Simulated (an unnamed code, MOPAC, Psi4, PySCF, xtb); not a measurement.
Noncovalent pair: H2O (SMILES O) (first 3 atoms) with CH4O (SMILES CO); geometry from B3LYP-D3(BJ)/def2-TZVP.
(charge 0, multiplicity 1):
```xyz
9

O      0.1449    -0.0084    -0.1527
H     -0.3232    -0.7063    -0.6240
H     -0.1457     0.8188    -0.5522
C      0.6497    -0.2506     3.4385
O     -0.5165    -0.0625     2.6603
H      1.1517    -1.2001     3.2145
H      0.3460    -0.2663     4.4856
H      1.3752     0.5616     3.3056
H     -0.2633    -0.0480     1.7247
```

```csv
level,interaction energy (kJ/mol),"minus MP2/CBS(aug-cc-pVTZ, aug-cc-pVQZ) + ΔCCSD(T)/aug-cc-pVDZ",cost
AM1,-9.8,11.4,-
PM3,-12.0,9.2,-
PM7,-18.4,2.8,-
GFN2-xTB,-19.7,1.5,-
HF/6-31G*,-19.5,1.7,-
HF/aug-cc-pVTZ,-14.1,7.1,-
HF/aug-cc-pVQZ,-14.3,6.9,-
PBE/def2-TZVPPD,-20.6,0.6,×1
PBE-D3(BJ)/def2-TZVPPD,-22.9,-1.7,×1
BLYP/def2-TZVPPD,-16.2,4.9,×1
BLYP-D3(BJ)/def2-TZVPPD,-20.4,0.8,×1
BP86/6-31G* (no counterpoise),-30.0,-8.9,-
revPBE/def2-TZVPPD,-13.7,7.4,×1
revPBE-D3(BJ)/def2-TZVPPD,-18.7,2.5,×1
r2SCAN/def2-TZVPPD,-21.7,-0.5,×2
r2SCAN-D4/def2-TZVPPD,-22.5,-1.3,×2
B97M-V/def2-TZVPPD,-21.5,-0.4,×2
B3LYP/3-21G (no counterpoise),-58.5,-37.3,-
B3LYP/6-31G*,-24.4,-3.2,-
B3LYP/6-31G* (no counterpoise),-31.3,-10.1,-
B3LYP/6-311+G** (no counterpoise),-23.5,-2.3,-
B3LYP-D3(BJ)/def2-TZVPPD,-21.9,-0.7,×1
B3LYP-D4/def2-TZVPPD,-21.8,-0.6,×1
PBE0/def2-TZVPPD,-20.6,0.6,×2
BHLYP/def2-TZVPPD,-20.4,0.8,×2
BHLYP-D3(BJ)/def2-TZVPPD,-23.0,-1.8,×2
BHLYP-D4/def2-TZVPPD,-22.9,-1.7,×2
M06-2X/def2-TZVPPD,-21.1,0.1,-
CAM-B3LYP-D3(BJ)/def2-TZVPPD,-23.3,-2.1,×2
B2PLYP-D3(BJ)/def2-TZVPPD,-21.0,0.2,×3
MP2/6-31G*,-22.6,-1.4,-
MP2/aug-cc-pVDZ,-18.7,2.4,-
MP2/aug-cc-pVTZ,-20.2,1.0,×1
MP2/aug-cc-pVQZ,-20.9,0.3,×6
"MP2/CBS(aug-cc-pVTZ, aug-cc-pVQZ)",-21.3,-0.1,×7
SCS-MP2/aug-cc-pVTZ,-17.8,3.4,-
SCS-MP2/aug-cc-pVQZ,-18.6,2.6,-
CCSD/aug-cc-pVDZ,-17.6,3.5,-
"MP2/CBS(aug-cc-pVTZ, aug-cc-pVQZ) + ΔCCSD(T)/aug-cc-pVDZ",-21.2,0.0,×10
SAPT0/jun-cc-pV(D+d)Z,-21.6,-0.4,-
```

 The comparison column counts from a level with limits of its own.

The rows run from -58.5 (B3LYP/3-21G (no counterpoise)) to -9.8 kJ/mol (AM1). From aug-cc-pVDZ to aug-cc-pVQZ MP2 changes by -2.1. The dispersion term adds -2.3 in PBE-D3(BJ), -4.2 in BLYP-D3(BJ), -5.0 in revPBE-D3(BJ). The 8 functionals in def2-TZVPPD without D3 or D4 span 7.9, from r2SCAN to revPBE.

Interaction energies are E(AB) − E(A) − E(B) at the monomers' geometry in the complex; basis-set methods are counterpoise corrected. Rows marked so take none.

Cores are frozen in the correlated methods. CBS(a, b) extrapolates the correlation energy as X⁻³ and adds the Hartree–Fock energy of set b. Rows in 3-21G, 6-311+G**, 6-31G* carry no dispersion term and start afresh at each structure (6-31G* with six Cartesian d functions). MP2/6-31G* freezes PySCF's default core. The state reached by AM1, PM3, PM7 isn't checked; PM7 holds dispersion and hydrogen-bond terms.

The values were computed with the unnamed code with Gaussian orbitals; MOPAC for AM1, PM3, PM7 (differences of heats of formation); Psi4 for SAPT; PySCF for 3-21G rows, 6-311+G** rows, 6-31G* rows, M06-2X, the dispersion terms; xtb for the GFN methods.

Costs are rough ratios of core time to PBE/def2-TZVPPD (about 8 s over the structures, on one shared machine); a dash marks a level with no comparable run of its own.
